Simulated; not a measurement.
Input file:

```yaml
crystal:
  periodic: [false, false, false]
  atoms:
    - {symbol: As, position_ang: [0.300000, 2.587315, -2.599795]}
    - {symbol: H, position_ang: [0.000000, 2.537315, -2.649795]}
    - {symbol: H, position_ang: [0.000000, 2.537309, 2.649800]}
basis:
  gaussian: {orbitals: cc-pVDZ}
total_charge: 1
correlation: {method: fic_nevpt4_sd, electrons: outside_noble_gas, active_space: {window: {electrons: 4, orbitals: 3}, states: [{multiplicity: 1, weights: [1, 1]}], root: 1}}
```

```sh
$ dft run in.yaml --threads 1 --pin off --events-out ev --progress --plain --max-ram 2393MiB
```

(1) What does the program do with this input?

## Answers

(1) Converged. The input was made wrong on purpose (atoms on top of each other), so the run isn't a sound calculation of what was asked.
```
620 factors; integrals over basis functions are off by at most 1.4e-7 eV
mean field evaluation 1: about -60528.2726 eV, gradient 1.6e1 eV
mean field evaluation 2: about -60528.2809 eV, gradient 1.6e1 eV
mean field evaluation 4: about -60528.6558 eV, gradient 6.9e0 eV
mean field evaluation 8: about -60529.3910 eV, gradient 6.3e0 eV
mean field evaluation 16: about -60529.6750 eV, gradient 2.1e-5 eV
mean field evaluation 32: about -60529.6199 eV, gradient 3.1e-1 eV
mean field evaluation 64: about -60529.5601 eV, gradient 2.2e-1 eV
a density is far from that of the atoms, so the factors are made again for it
648 factors; integrals over basis functions are off by at most 7.0e-8 eV
mean field evaluation 96: about -60529.6711 eV, gradient 1.8e-1 eV
mean field evaluation 128: about -60529.2124 eV, gradient 1.4e0 eV
mean field -60529.67498974 eV, -2224.4245273857 hartree, gradient 1.0e-6 eV, S^2 0.000000; 6 other end points of the search recorded, 0 dependent functions left out; unrestricted orbitals would lower it
reference -60529.67498974 eV, -2224.4245273857 hartree; 17, 17 occupied and 20, 20 virtual orbitals, 648 factors
state -60533.41481860 eV, -2224.5619635612 hartree
state -60532.54018715 eV, -2224.5298214483 hartree
state -60533.41481860 eV, -2224.5619635612 hartree; corrected -60535.74491930 eV, -2224.6475931825 hartree
state -60532.54018715 eV, -2224.5298214483 hartree; corrected -60534.87487976 eV, -2224.6156198192 hartree
Total energy: -60534.87487976 eV, -2224.6156198192 hartree
```

Timing: the calculation behind this (3 atoms in its input) needed 2.6 s (wall time) on one thread of Arm Neoverse V2. The host was shared, so the time is rough. The program was a development build.
